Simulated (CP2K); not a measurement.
# BH3O2 (SMILES OBO): AM1

What is the vertical ionisation energy of BH3O2 at AM1? 

The calculation is run with CP2K 2026.2.

1 further run of the same task is left out (set aside as unsound or not needed).

**1. The molecule**

BH3O2 has 6 atoms, charge 0, and is taken as a singlet. As SMILES, `OBO`. The shape is that of a PBE0-D4/def2-TZVP optimisation. This is one conformer, not always the lowest.

Bond lengths: O1–B2 1.356 Å, B2–O3 1.356 Å, O1–H4 0.958 Å, B2–H5 1.204 Å, O3–H6 0.958 Å. Angles: O1–B2–O3 116.8°, O1–B2–H5 121.6°, O3–B2–H5 121.6°, B2–O1–H4 112.7°, B2–O3–H6 112.7°.

**2. A single-point energy at AM1**

calc.inp reads:

```
&GLOBAL
  PROJECT_NAME calc
  RUN_TYPE ENERGY
  PRINT_LEVEL MEDIUM
&END

&FORCE_EVAL
  METHOD QUICKSTEP
  &DFT
    ! Quickstep
    &QS
      METHOD AM1
      EPS_DEFAULT 1.0E-10
      &SE
        &COULOMB
          CUTOFF [angstrom] 50
          RC_RANGE [angstrom] 0
        &END
        &EXCHANGE
          CUTOFF [angstrom] 50
          RC_RANGE [angstrom] 0
        &END
      &END
    &END
    &POISSON
      PERIODIC NONE
      POISSON_SOLVER ANALYTIC
    &END
    ! SCF settings
    &SCF
      SCF_GUESS ATOMIC
      EPS_SCF 1.0E-07
      MAX_SCF 80
      ADDED_MOS 4
      &DIAGONALIZATION
        ALGORITHM STANDARD
      &END
      &MIXING
        METHOD DIRECT_P_MIXING
        ALPHA 0.4
      &END
    &END
    &PRINT
      &MOMENTS
        PERIODIC F
        REFERENCE COM
        MAX_MOMENT 1
      &END
      &MO ON
        ENERGIES T
        OCCUPATION_NUMBERS T
        NDIGITS 6
        &EACH
          QS_SCF 0
        &END
        ADD_LAST NUMERIC
      &END
      &HIRSHFELD OFF
      &END
    &END
  &END
  ! atoms, cell and kinds
  &SUBSYS
    &CELL
      ABC 14.9 13.1 14.4
      PERIODIC NONE
    &END
    &COORD
      O      6.298550     6.004950     6.907100
      B      7.524250     6.557550     7.086000
      O      8.055350     6.475650     8.331400
      H      5.980050     6.095950     6.008300
      H      8.112550     7.095050     6.182800
      H      8.919950     6.883550     8.391700
    &END
  &END
&END
```

Run with:

```bash
$ OMP_NUM_THREADS=1 cp2k.psmp -i calc.inp -o calc.out
```

What it wrote:

```text
CP2K| version string:                                       CP2K version 2026.2
[...]
 GLOBAL| Method name                                                        CP2K
[...]
 GLOBAL| Run type                                                         ENERGY
[...]
                             - Atoms:                                          6
[...]
                             - Spherical basis functions:                     15
[...]
 Number of electrons:                                                         18
[...]
     1 P_Mix/Diag. 0.40E+00    0.0     0.77846420       -23.0879612260 -2.31E+01
[...]
    17 DIIS/Diag.  0.71E-07    0.0     0.00000007       -27.7372063201 -3.48E-13
  *** SCF run converged in    17 steps ***
  Core-core repulsion energy [eV]:                            856.59871251270249
  Core Hamiltonian energy [eV]:                             -1241.59031592237011
  Two-electron integral energy [eV]:                         -739.55232975038473
  Electronic energy [eV]:                                   -1611.36648079756242
  Total energy [eV]:                                         -754.76776828486004
  Atomic reference energy [eV]:                               747.93360857880555
  Heat of formation [kcal/mol]:                              -157.59947927888243
[...]
 SE_DIPOLE| Moment [Debye]         -1.23113374      -1.12472021       1.89062680
 SE_DIPOLE| Derivative [a.u.]       0.00000000       0.00000000       0.00000000
 ENERGY| Total FORCE_EVAL ( QS ) energy [hartree]            -27.737206320104395
[...]
```

Run time: 0.28 s. Hardware: 1 thread of Arm Neoverse V1, shared host.

**3. The doublet cation**

gas.inp reads:

```
&GLOBAL
  PROJECT gas
  RUN_TYPE ENERGY
  PRINT_LEVEL MEDIUM
&END GLOBAL
&FORCE_EVAL
  METHOD QUICKSTEP
  &DFT
    CHARGE 1
    MULTIPLICITY 2
    LSD T
    &QS
      METHOD AM1
      EPS_DEFAULT 1.0E-10
      &SE
        &COULOMB
          CUTOFF [angstrom] 50
          RC_RANGE [angstrom] 0
        &END COULOMB
        &EXCHANGE
          CUTOFF [angstrom] 50
          RC_RANGE [angstrom] 0
        &END EXCHANGE
      &END SE
    &END QS
    &POISSON
      PERIODIC NONE
      POISSON_SOLVER ANALYTIC
    &END POISSON
    # self-consistent field
    &SCF
      SCF_GUESS ATOMIC
      EPS_SCF 1.0E-07
      MAX_SCF 80
      ADDED_MOS 4
      &DIAGONALIZATION
        ALGORITHM STANDARD
      &END DIAGONALIZATION
      &MIXING
        METHOD DIRECT_P_MIXING
        ALPHA 0.4
      &END MIXING
    &END SCF
    # extra output
    &PRINT
      &MOMENTS
        PERIODIC F
        REFERENCE COM
        MAX_MOMENT 1
      &END MOMENTS
      &MO ON
        ENERGIES T
        OCCUPATION_NUMBERS T
        NDIGITS 6
        &EACH
          QS_SCF 0
        &END EACH
        ADD_LAST NUMERIC
      &END MO
      &HIRSHFELD OFF
      &END HIRSHFELD
    &END PRINT
  &END DFT
  # structure
  &SUBSYS
    &CELL
      ABC [angstrom] 14.9 13.1 14.4
      PERIODIC NONE
    &END CELL
    &COORD
      O      6.298550     6.004950     6.907100
      B      7.524250     6.557550     7.086000
      O      8.055350     6.475650     8.331400
      H      5.980050     6.095950     6.008300
      H      8.112550     7.095050     6.182800
      H      8.919950     6.883550     8.391700
    &END COORD
  &END SUBSYS
&END FORCE_EVAL
```

Run with:

```bash
$ OMP_NUM_THREADS=1 cp2k.psmp -i gas.inp -o gas.out
```

What it wrote:

```text
CP2K| version string:                                       CP2K version 2026.2
[...]
 GLOBAL| Method name                                                        CP2K
[...]
 GLOBAL| Run type                                                         ENERGY
[...]
                             - Atoms:                                          6
[...]
                             - Spherical basis functions:                     15
[...]
 Number of electrons:                                                          9
[...]
     1 P_Mix/Diag. 0.40E+00    0.0     0.39607008       -22.5453414347 -2.25E+01
[...]
    18 DIIS/Diag.  0.15E-06    0.0     0.00000009       -27.3212914297 -4.09E-13
  *** SCF run converged in    18 steps ***
  Core-core repulsion energy [eV]:                            856.59871251270249
  Core Hamiltonian energy [eV]:                             -1203.57769651554577
  Two-electron integral energy [eV]:                         -792.94232909759660
  Electronic energy [eV]:                                   -1600.04886106434401
  Total energy [eV]:                                         -743.45014855164163
  Atomic reference energy [eV]:                               747.93360857880555
  Heat of formation [kcal/mol]:                               103.39105260047445
[...]
 SE_DIPOLE| Moment [Debye]         -2.48244094      -2.26781452       3.81148132
 SE_DIPOLE| Derivative [a.u.]       0.00000000       0.00000000       0.00000000
 ENERGY| Total FORCE_EVAL ( QS ) energy [hartree]            -27.321291429745319
[...]
```

Wall time 0.3 s (1 thread of Arm Neoverse V1, shared host).

**4. Outcome**

Level: AM1.

| quantity | value |
| --- | --- |
| singlet BH3O2: total energy | -27.73721 Eh |
| singlet BH3O2: dipole moment | 2.52 D |
| singlet BH3O2: HOMO energy | -11.53 eV |
| singlet BH3O2: LUMO energy | 2.17 eV |
| singlet BH3O2: HOMO–LUMO gap | 13.70 eV |
| singlet BH3O2: heat of formation | -157.6 kcal/mol |
| doublet cation: total energy | -27.32129 Eh |
| doublet cation: HOMO energy (highest over α and β) | -19.68 eV |
| doublet cation: LUMO energy (lowest over α and β) | -11.09 eV |
| doublet cation: heat of formation | 103.4 kcal/mol |
| vertical ionisation energy (to the doublet cation) | 11.318 eV |

In words: Removing an electron at fixed nuclei costs 11.32 eV (261 kcal/mol).
